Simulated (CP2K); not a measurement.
# MNDOD run of C3H2FO (SMILES O=C/[C]=C/F), part 2 of 2

CP2K 2026.2.

## Step 3: The distorted shape

File molecule.xyz:

```xyz
7

O     -1.771952     0.296760     1.536090
C     -0.829697    -0.289489     1.064495
C     -0.176639    -0.044923    -0.167488
C      0.755048     0.325858    -0.972198
F      0.669750     0.134245    -2.295144
H     -0.404331    -1.186468     1.575472
H      1.727748     0.764638    -0.737474
```

File job.inp:

```
&GLOBAL
 PROJECT job
 RUN_TYPE ENERGY_FORCE
 PRINT_LEVEL MEDIUM
&END GLOBAL

&FORCE_EVAL
 METHOD QUICKSTEP
 &DFT
  CHARGE 0
  MULTIPLICITY 2
  UNRESTRICTED_KOHN_SHAM T
  &QS
   METHOD MNDOD
   EPS_DEFAULT 1.0E-10
   &SE
    &COULOMB
     CUTOFF [angstrom] 50
     RC_RANGE [angstrom] 0
    &END COULOMB
    &EXCHANGE
     CUTOFF [angstrom] 50
     RC_RANGE [angstrom] 0
    &END EXCHANGE
   &END SE
  &END QS
  &POISSON
   PERIODIC NONE
   POISSON_SOLVER ANALYTIC
  &END POISSON
  &SCF
   SCF_GUESS ATOMIC
   EPS_SCF 1.0E-06
   MAX_SCF 80
   &DIAGONALIZATION
    ALGORITHM STANDARD
   &END DIAGONALIZATION
   &MIXING
    METHOD DIRECT_P_MIXING
    ALPHA 0.4
   &END MIXING
  &END SCF
  &PRINT
   &MOMENTS
    PERIODIC F
    REFERENCE COM
    MAX_MOMENT 1
   &END MOMENTS
   &MO ON
    ENERGIES T
    OCCUPATION_NUMBERS T
    NDIGITS 6
    &EACH
     QS_SCF 0
    &END EACH
    ADD_LAST NUMERIC
   &END MO
   &HIRSHFELD OFF
   &END HIRSHFELD
  &END PRINT
 &END DFT
 &SUBSYS
  &CELL
   ABC [angstrom] 19.5 18 19.9
   PERIODIC NONE
  &END CELL
  &TOPOLOGY
   COORD_FILE_NAME molecule.xyz
   COORD_FILE_FORMAT XYZ
   &CENTER_COORDINATES
   &END CENTER_COORDINATES
  &END TOPOLOGY
 &END SUBSYS
 &PRINT
  &FORCES ON
  &END FORCES
 &END PRINT
&END FORCE_EVAL
```

Run with:

```bash
$ OMP_NUM_THREADS=1 cp2k.psmp -i job.inp > job.out 2>&1
```

The program printed:

```text
CP2K| version string:                                       CP2K version 2026.2
 CP2K| Input file name                                                   job.inp

 GLOBAL| Basis set file name                                           BASIS_SET
 GLOBAL| Potential file name                                           POTENTIAL
 GLOBAL| Coordinate file name                                       molecule.xyz
 GLOBAL| Method name                                                        CP2K
 GLOBAL| Project name                                                        job
 GLOBAL| Run type                                                   ENERGY_FORCE
 GLOBAL| FFT library                                                       FFTW3
 GLOBAL| Diagonalization library                                       ScaLAPACK
 GLOBAL| Global print level                                               MEDIUM
 GLOBAL| Total number of message passing processes                             1
 GLOBAL| Number of threads for this process                                    1
 GLOBAL| CPU model name                                                  UNKNOWN

 CELL| Volume [angstrom^3]:                                          6984.900000
 CELL| Vector a [angstrom]:      19.500     0.000     0.000   |a| =    19.500000
 CELL| Vector b [angstrom]:       0.000    18.000     0.000   |b| =    18.000000
 CELL| Vector c [angstrom]:       0.000     0.000    19.900   |c| =    19.900000
 CELL| Angle (b,c), alpha [degree]:                                    90.000000
 CELL| Angle (a,c), beta  [degree]:                                    90.000000
 CELL| Angle (a,b), gamma [degree]:                                    90.000000
 CELL| Numerically orthorhombic:                                             YES
 CELL| Periodicity                                                          NONE

 GENERATE|  Preliminary Number of Bonds generated:                             0
 GENERATE|  Achieved consistency in connectivity generation.

                                   2008 - 2015

 SEMIEMPIRICAL|                             Coulomb Integral cutoff/taper values
 SEMIEMPIRICAL| Cutoff [a.u.]                                             94.486
 SEMIEMPIRICAL| Taper  [a.u.]                                             94.486
 SEMIEMPIRICAL| Range  [a.u.]                                              0.000

 SEMIEMPIRICAL|                            Exchange Integral cutoff/taper values
 SEMIEMPIRICAL| Cutoff [a.u.]                                             94.486
 SEMIEMPIRICAL| Taper  [a.u.]                                             94.486
 SEMIEMPIRICAL| Range  [a.u.]                                              0.000

 ATOMIC KIND INFORMATION

  1. Atomic kind: O                                     Number of atoms:       1

     Orbital Basis Set                                             Oxygen_STO-6G

       Number of orbital shell sets:                                           2
       Number of orbital shells:                                               2
       Number of primitive Cartesian functions:                               12
       Number of Cartesian basis functions:                                    4
       Number of spherical basis functions:                                    4
       Norm type:                                                              2

     AE Potential information for                                         Oxygen
       Gaussian exponent of the core charge distribution:               3.753049
       Electronic configuration (s p d ...):                       2   4   0   0

  2. Atomic kind: C                                     Number of atoms:       3

     Orbital Basis Set                                             Carbon_STO-6G

       Number of orbital shell sets:                                           2
       Number of orbital shells:                                               2
       Number of primitive Cartesian functions:                               12
       Number of Cartesian basis functions:                                    4
       Number of spherical basis functions:                                    4
       Norm type:                                                              2

     AE Potential information for                                         Carbon
       Gaussian exponent of the core charge distribution:               3.373250
       Electronic configuration (s p d ...):                       2   2   0   0

  3. Atomic kind: F                                     Number of atoms:       1

     Orbital Basis Set                                           Fluorine_STO-6G

       Number of orbital shell sets:                                           2
       Number of orbital shells:                                               2
       Number of primitive Cartesian functions:                               12
       Number of Cartesian basis functions:                                    4
       Number of spherical basis functions:                                    4
       Norm type:                                                              2

     AE Potential information for                                       Fluorine
       Gaussian exponent of the core charge distribution:               3.858025
       Electronic configuration (s p d ...):                       2   5   0   0

  4. Atomic kind: H                                     Number of atoms:       2

     Orbital Basis Set                                           Hydrogen_STO-6G

       Number of orbital shell sets:                                           1
       Number of orbital shells:                                               1
       Number of primitive Cartesian functions:                                6
       Number of Cartesian basis functions:                                    1
       Number of spherical basis functions:                                    1
       Norm type:                                                              2

     AE Potential information for                                       Hydrogen
       Gaussian exponent of the core charge distribution:              12.500000
       Electronic configuration (s p d ...):                       1   0   0   0

 MOLECULE KIND INFORMATION

 All atoms are their own molecule, skipping detailed information

 TOTAL NUMBERS AND MAXIMUM NUMBERS

  Total number of            - Atomic kinds:                                   4
                             - Atoms:                                          7
                             - Shell sets:                                    12
                             - Shells:                                        12
                             - Primitive Cartesian functions:                 72
                             - Cartesian basis functions:                     22
                             - Spherical basis functions:                     22

  Maximum angular momentum of the orbital basis functions:                     1

 MODULE QUICKSTEP: ATOMIC COORDINATES IN ANGSTROM

   Atom Kind Element         X             Y             Z       Z(eff)     Mass
      1    1 O     8      8.000150      9.507675     11.845926   6.0000  15.9994
      2    2 C     6      8.942405      8.921426     11.374331   4.0000  12.0107
      3    2 C     6      9.595463      9.165992     10.142348   4.0000  12.0107
      4    2 C     6     10.527150      9.536773      9.337638   4.0000  12.0107
      5    3 F     9     10.441852      9.345160      8.014692   7.0000  18.9984
      6    4 H     1      9.367771      8.024447     11.885308   1.0000   1.0079
      7    4 H     1     11.499850      9.975553      9.572362   1.0000   1.0079

 SCF PARAMETERS         Density guess:                                    ATOMIC
                        --------------------------------------------------------
                        max_scf:                                              80
                        max_scf_history:                                       0
                        max_diis:                                              4
                        --------------------------------------------------------
                        eps_scf:                                        1.00E-06
                        eps_scf_history:                                0.00E+00
                        eps_diis:                                       1.00E-01
                        eps_eigval:                                     1.00E-05
                        --------------------------------------------------------
                        level_shift [a.u.]:                             0.000000
                        --------------------------------------------------------
                        Mixing method:                           DIRECT_P_MIXING
                        --------------------------------------------------------
                        No outer SCF

 PW_GRID| Information for grid number                                          1
 PW_GRID| Cutoff [a.u.]                                                      1.0
 PW_GRID| spherical cutoff:                                                   NO
 PW_GRID|   Bounds   1             -9       8                Points:          18
 PW_GRID|   Bounds   2             -7       7                Points:          15
 PW_GRID|   Bounds   3             -9       8                Points:          18
 PW_GRID| Volume element (a.u.^3)   9.699         Volume (a.u.^3)     47136.4422
 PW_GRID| Grid span                                                    FULLSPACE

 POISSON| Solver                                                        ANALYTIC
 POISSON| Periodicity                                                       NONE

 Extrapolation method: initial_guess

 Spin 1

 Number of electrons:                                                         14
 Number of occupied orbitals:                                                 14
 Number of molecular orbitals:                                                14

 Spin 2

 Number of electrons:                                                         13
 Number of occupied orbitals:                                                 13
 Number of molecular orbitals:                                                13

 Number of orbital functions:                                                 22
 Number of independent orbital functions:                                     22

 SCF WAVEFUNCTION OPTIMIZATION

  Step     Update method      Time    Convergence         Total energy    Change
  ------------------------------------------------------------------------------
     1 P_Mix/Diag. 0.40E+00    0.0     0.40403145       -37.6959270919 -3.77E+01
     2 P_Mix/Diag. 0.40E+00    0.0     0.24299616       -39.9875870485 -2.29E+00
     3 P_Mix/Diag. 0.40E+00    0.0     0.14492077       -41.6205707033 -1.63E+00
     4 P_Mix/Diag. 0.40E+00    0.0     0.09163504       -42.7031687377 -1.08E+00
     5 DIIS/Diag.  0.11E-01    0.0     0.08730870       -43.3934024615 -6.90E-01
     6 DIIS/Diag.  0.53E-02    0.0     0.02247321       -44.5003829039 -1.11E+00
     7 DIIS/Diag.  0.66E-02    0.0     0.01659029       -44.4990286899  1.35E-03
     8 DIIS/Diag.  0.76E-02    0.0     0.05166898       -44.4994413816 -4.13E-04
     9 DIIS/Diag.  0.45E-02    0.0     0.03149445       -44.5018698073 -2.43E-03
    10 DIIS/Diag.  0.36E-02    0.0     0.04729490       -44.5025378329 -6.68E-04
    11 DIIS/Diag.  0.20E-02    0.0     0.02910912       -44.5032513489 -7.14E-04
    12 DIIS/Diag.  0.88E-03    0.0     0.00966659       -44.5035058296 -2.54E-04
    13 DIIS/Diag.  0.40E-03    0.0     0.00532672       -44.5035580045 -5.22E-05
    14 DIIS/Diag.  0.12E-03    0.0     0.00105968       -44.5035700271 -1.20E-05
    15 DIIS/Diag.  0.71E-04    0.0     0.00048989       -44.5035718685 -1.84E-06
    16 DIIS/Diag.  0.25E-04    0.0     0.00011647       -44.5035723459 -4.77E-07
    17 DIIS/Diag.  0.17E-04    0.0     0.00009794       -44.5035723870 -4.11E-08
    18 DIIS/Diag.  0.13E-04    0.0     0.00012251       -44.5035724170 -2.99E-08
    19 DIIS/Diag.  0.55E-05    0.0     0.00004541       -44.5035724261 -9.19E-09
    20 DIIS/Diag.  0.29E-05    0.0     0.00001753       -44.5035724272 -1.10E-09
    21 DIIS/Diag.  0.19E-05    0.0     0.00001592       -44.5035724275 -2.85E-10
    22 DIIS/Diag.  0.11E-05    0.0     0.00000431       -44.5035724277 -1.61E-10
    23 DIIS/Diag.  0.88E-06    0.0     0.00000522       -44.5035724277 -3.89E-11
    24 DIIS/Diag.  0.58E-06    0.0     0.00000309       -44.5035724278 -2.96E-11
    25 DIIS/Diag.  0.40E-06    0.0     0.00000528       -44.5035724278 -8.25E-12
    26 DIIS/Diag.  0.16E-06    0.0     0.00000150       -44.5035724278 -1.35E-11
    27 DIIS/Diag.  0.11E-06    0.0     0.00000080       -44.5035724278 -1.44E-12

  *** SCF run converged in    27 steps ***

  Core-core repulsion energy [eV]:                           1752.23447094899484
  Core Hamiltonian energy [eV]:                             -1978.20650148699019
  Two-electron integral energy [eV]:                        -1970.06352356500133
  Electronic energy [eV]:                                   -2963.23826326949074

  Total energy [eV]:                                        -1211.00379232049613

  Atomic reference energy [eV]:                              1210.01871366310615
  Heat of formation [kcal/mol]:                               -22.71645529674184

 MO| ALPHA EIGENVALUES AND OCCUPATION NUMBERS
 MO|
 MO|  Index      Eigenvalue [a.u.]        Eigenvalue [eV]             Occupation
 MO|      1              -1.734863             -47.208036               1.000000
 MO|      2              -1.623806             -44.185995               1.000000
 MO|      3              -1.284287             -34.947233               1.000000
 MO|      4              -0.970577             -26.410738               1.000000
 MO|      5              -0.759733             -20.673398               1.000000
 MO|      6              -0.675651             -18.385398               1.000000
 MO|      7              -0.661718             -18.006264               1.000000
 MO|      8              -0.629038             -17.117003               1.000000
 MO|      9              -0.609296             -16.579776               1.000000
 MO|     10              -0.562476             -15.305759               1.000000
 MO|     11              -0.540499             -14.707718               1.000000
 MO|     12              -0.436251             -11.870999               1.000000
 MO|     13              -0.420377             -11.439053               1.000000
 MO|     14              -0.407241             -11.081578               1.000000
 MO| Sum:                                                              14.000000
 MO| E(Fermi):           -0.407241 a.u.        -11.081578 eV

 MO| BETA EIGENVALUES AND OCCUPATION NUMBERS
 MO|
 MO|  Index      Eigenvalue [a.u.]        Eigenvalue [eV]             Occupation
 MO|      1              -1.736455             -47.251344               1.000000
 MO|      2              -1.608020             -43.756461               1.000000
 MO|      3              -1.243143             -33.827642               1.000000
 MO|      4              -0.970104             -26.397867               1.000000
 MO|      5              -0.747783             -20.348203               1.000000
 MO|      6              -0.670504             -18.245350               1.000000
 MO|      7              -0.654884             -17.820288               1.000000
 MO|      8              -0.628721             -17.108362               1.000000
 MO|      9              -0.613527             -16.694912               1.000000
 MO|     10              -0.535679             -14.576577               1.000000
 MO|     11              -0.529203             -14.400347               1.000000
 MO|     12              -0.422531             -11.497645               1.000000
 MO|     13              -0.404187             -10.998491               1.000000
 MO| Sum:                                                              13.000000
 MO| E(Fermi):           -0.404187 a.u.        -10.998491 eV

 POPULATION ANALYSIS

 # Atom  Element  Kind  Atomic population (alpha,beta)   Net charge  Spin moment
      1     O        1           3.226739     3.021129    -0.247868     0.205610
      2     C        2           1.730900     1.927431     0.341670    -0.196531
      3     C        2           2.801966     1.418710    -0.220676     1.383257
      4     C        2           1.659859     2.132961     0.207180    -0.473102
      5     F        3           3.593522     3.592744    -0.186266     0.000779
      6     H        4           0.501069     0.484692     0.014239     0.016377
      7     H        4           0.485944     0.422334     0.091722     0.063610
 # Total charge and spin        14.000000    13.000000     0.000000

 SE_DIPOLE| Dipole type                                             non-periodic
 SE_DIPOLE| Moment [a.u.]          -0.90476781       0.19447647      -0.30986819
 SE_DIPOLE| Moment [Debye]         -2.29969016       0.49430984      -0.78760630
 SE_DIPOLE| Derivative [a.u.]       0.00000000       0.00000000       0.00000000

 ENERGY| Total FORCE_EVAL ( QS ) energy [hartree]            -44.503572427784903

 FORCES| Atomic forces [hartree/bohr]
 FORCES|   Atom     x               y               z               |f|
 FORCES|      1 -3.42721234E-02  2.78767245E-02  1.36809098E-02   4.62477838E-02
 FORCES|      2  2.33285698E-02 -3.89671548E-02 -4.03096655E-03   4.55950657E-02
 FORCES|      3 -3.22469362E-02 -2.01792772E-03  3.88131469E-02   5.05014584E-02
 FORCES|      4  4.11905187E-02  5.74218244E-03 -7.67076510E-02   8.72564910E-02
 FORCES|      5 -3.17849136E-03  2.00407321E-03  1.23368871E-02   1.28964298E-02
 FORCES|      6  1.54670483E-03 -1.07364288E-04  2.56954930E-03   3.00106756E-03
 FORCES|      7  3.63175763E-03  5.46946669E-03  1.33381244E-02   1.48664149E-02
 FORCES| Sum    -3.05311332E-16 -4.71844785E-16  2.49800181E-16
 FORCES| Total atomic force                                       6.15022472E-16

 MEMORY| Estimated peak process memory [MiB]                                 138

 -------------------------------------------------------------------------------
 ----                             MULTIGRID INFO                            ----
 -------------------------------------------------------------------------------
 total grid count     :          1806              cutoff [a.u.]            1.00

 -------------------------------------------------------------------------------
 -                                                                             -
 -                                T I M I N G                                  -
 -                                                                             -
 -------------------------------------------------------------------------------
 SUBROUTINE                       CALLS  ASD         SELF TIME        TOTAL TIME
                                MAXIMUM       AVERAGE  MAXIMUM  AVERAGE  MAXIMUM
 CP2K                                 1  1.0    0.002    0.002    0.048    0.048
 qs_forces                            1  2.0    0.000    0.000    0.042    0.042
 qs_energies                          1  3.0    0.000    0.000    0.040    0.040
 scf_env_do_scf                       1  4.0    0.000    0.000    0.039    0.039
 scf_env_do_scf_inner_loop           27  5.0    0.001    0.001    0.039    0.039
 qs_scf_new_mos                      27  6.0    0.000    0.000    0.028    0.028
 calculate_dm_sparse                 54  7.0    0.000    0.000    0.015    0.015
 cp_dbcsr_plus_fm_fm_t               54  8.0    0.000    0.000    0.015    0.015
 dbcsr_multiply_generic              54  9.0    0.001    0.001    0.012    0.012
 rebuild_ks_matrix                   28  6.9    0.000    0.000    0.010    0.010
 build_se_fock_matrix                28  7.9    0.000    0.000    0.010    0.010
 qs_ks_update_qs_env                 27  6.0    0.000    0.000    0.009    0.009
 build_fock_matrix_coulomb           28  8.9    0.002    0.002    0.008    0.008
 make_m2s                           108 10.0    0.000    0.000    0.005    0.005
 qs_diis_b_step                      26  7.0    0.000    0.000    0.004    0.004
 -------------------------------------------------------------------------------

 -------------------------------------------------------------------------------
```

Wall time 0.22 s (1 thread of Arm Neoverse V2, shared host).

## Step 4: Outcome

This closing draws on all 2 parts.

At MNDOD:

| quantity | value |
| --- | --- |
| first shape: total energy | -44.50502 Eh |
| first shape: dipole moment | 2.46 D |
| first shape: HOMO energy (highest over α and β) | -10.99 eV |
| first shape: heat of formation at this unrelaxed shape | -23.6 kcal/mol |
| first shape: largest force on an atom | 3.990 eV/Å |
| distorted shape: total energy | -44.50357 Eh |
| distorted shape: dipole moment | 2.48 D |
| distorted shape: HOMO energy (highest over α and β) | -11.00 eV |
| distorted shape: heat of formation at this unrelaxed shape | -22.7 kcal/mol |
| distorted shape: largest force on an atom | 4.487 eV/Å |
| energy change with the atoms displaced | 0.039 eV |

**Reading.** With the atoms displaced the energy rises by 0.04 eV (0.9 kcal/mol). The first shape isn't relaxed at this level, so the change isn't measured from a minimum. The largest force (first shape) is 3.99 eV/Å: the shape isn't a stationary point for this species at this level.
